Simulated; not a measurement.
## Molecular dynamics of CH$_{6}$BCl

Input file:

```yaml
crystal:
  periodic: [false, false, false]
  atoms:
    - { symbol: B, position_ang: [-0.05098, -0.287496, 0.272337] }
    - { symbol: C, position_ang: [-0.025115, 0.056815, 1.921004] }
    - { symbol: H, position_ang: [-0.950836, -0.089722, 2.495352] }
    - { symbol: H, position_ang: [0.847298, -0.245213, 2.519833] }
    - { symbol: H, position_ang: [0.080233, 1.142087, 1.747742] }
    - { symbol: H, position_ang: [1.015145, -0.085252, -0.246987] }
    - { symbol: H, position_ang: [-1.092258, 0.038886, -0.233651] }
    - { symbol: Cl, position_ang: [-0.16986, -2.417408, 0.3455] }
    - { symbol: H, position_ang: [-0.087629, -1.299499, 1.338471] }
basis:
  gaussian: { orbitals: def2-SVP }
hamiltonian:
  xc: pbe0
  dispersion: d4
md:
  timestep: 0.5
  n_steps: 200
  ensemble: nve
  temperature: 300.0
  initial_velocities: maxwell_boltzmann
  seed: 5913
```

Run as:

```bash
$ dft run input.yaml --threads 1 --pin off --max-ram 2048MiB --backend cpu --events-out ev --progress --plain --runs-dir out
```

It starts at the highest image of a converged band, a first-order saddle point between two minima.

Output, in part (step lines, the closing report, with atoms numbered from 0):

```
md step     0: t =     0.00 fs  T =   300.0 K  F+E_penalty+E_count = -14321.05319664 eV  E_kin = 0.271446 eV  conserved = -14320.78175064 eV  (24 SCF iters)
[... lines left out ...]
Total energy: -14321.21782825 eV, -526.2950479181 hartree
Atom 0 at     0.067628     0.611825     0.363353 Å, force     0.017210    -0.484192    -0.764322 eV/Å
Atom 1 at    -0.014361     0.467029     1.898012 Å, force    -0.524787     0.075045    -0.171759 eV/Å
Atom 2 at    -1.001954     0.279949     2.312017 Å, force    -0.504787    -0.146866    -0.005888 eV/Å
Atom 3 at     0.683481    -0.194861     2.397734 Å, force     0.603433    -0.199813     0.036840 eV/Å
Atom 4 at     0.211686     1.491615     2.210792 Å, force     0.324858     0.539121     0.282136 eV/Å
Atom 5 at     1.123558     0.581940    -0.239745 Å, force     0.055985     0.080278     0.240983 eV/Å
Atom 6 at    -0.900544     0.766892    -0.368752 Å, force     0.046856     0.118398     0.371990 eV/Å
Atom 7 at    -0.222548    -2.811397     0.354283 Å, force     0.602561    -2.320496    -0.073149 eV/Å
Atom 8 at     0.148560    -4.140672     0.297727 Å, force    -0.621328     2.338524     0.083168 eV/Å
Dipole moment:     0.079493    -0.312534     0.162754 e Å
```

The steps, from the saved trajectory:

| time (fs) | T (K) | potential energy less start (eV) | conserved less start (meV/atom) |
| --- | --- | --- | --- |
| 0 | 300 | 0.000 | 0.00 |
| 3 | 172 | 0.117 | 0.12 |
| 6 | 131 | 0.154 | 0.09 |
| 9 | 178 | 0.111 | 0.07 |
| 12 | 162 | 0.126 | 0.07 |
| 15 | 117 | 0.167 | 0.09 |
| 18 | 163 | 0.125 | 0.09 |
| 21 | 198 | 0.093 | 0.03 |
| 24 | 112 | 0.171 | 0.15 |
| 27 | 258 | 0.038 | 0.01 |
| 30 | 260 | 0.037 | 0.09 |
| 33 | 298 | 0.003 | 0.10 |
| 36 | 431 | -0.119 | -0.05 |
| 39 | 363 | -0.055 | 0.18 |
| 42 | 525 | -0.204 | -0.02 |
| 45 | 470 | -0.152 | 0.15 |
| 48 | 692 | -0.356 | -0.13 |
| 51 | 610 | -0.280 | 0.11 |
| 54 | 620 | -0.289 | 0.02 |
| 57 | 531 | -0.208 | 0.13 |
| 60 | 626 | -0.295 | -0.09 |
| 63 | 563 | -0.238 | -0.01 |
| 66 | 499 | -0.179 | 0.09 |
| 69 | 532 | -0.210 | 0.05 |
| 72 | 476 | -0.159 | 0.10 |
| 75 | 567 | -0.243 | -0.12 |
| 78 | 449 | -0.133 | 0.16 |
| 81 | 633 | -0.302 | -0.09 |
| 84 | 447 | -0.131 | 0.26 |
| 87 | 572 | -0.247 | -0.10 |
| 90 | 401 | -0.089 | 0.20 |
| 93 | 631 | -0.301 | -0.16 |
| 96 | 498 | -0.178 | 0.17 |
| 99 | 575 | -0.248 | 0.00 |

The run went to its last step. The conserved energy stayed within 0.27 meV per atom of its start (net change 0.13 meV per atom), so the integration is sound. The kinetic energy rose, since the run started high on the potential surface and went downhill. It ends in pieces (CH5B + ClH), so much of that is their flight and rotation, not heat. A run of 0.1 ps of so small a system gives no equilibrium averages. The orbitals stay closed-shell, which can raise the energy where a bond breaks towards radicals; this wasn't checked here.

Between its relaxed ends the band would form B1–Cl8, C2–H9 and break B1–C2, Cl8–H9. These pairs go: B1–Cl8 2.13 → 3.44 Å, C2–H9 1.48 → 4.88 Å, B1–C2 1.68 → 1.54 Å, Cl8–H9 1.50 → 1.38 Å. In the last frame they stand as before the step (other bonds may differ from the relaxed reactants and products). It ends as CH5B + ClH. Pairs count as bonded within 1.25 times the sum of covalent radii (0.12 Å more for H–H).

Last frame:

```xyz
9
Properties=species:S:1:pos:R:3
B 0.068 0.612 0.363
C -0.014 0.467 1.898
H -1.002 0.280 2.312
H 0.683 -0.195 2.398
H 0.212 1.492 2.211
H 1.124 0.582 -0.240
H -0.900 0.767 -0.369
Cl -0.223 -2.811 0.354
H 0.149 -4.141 0.298
```

The run took 6.5 min on 1 thread of Arm Neoverse V2, on a shared host, peak memory 0.16 GiB.
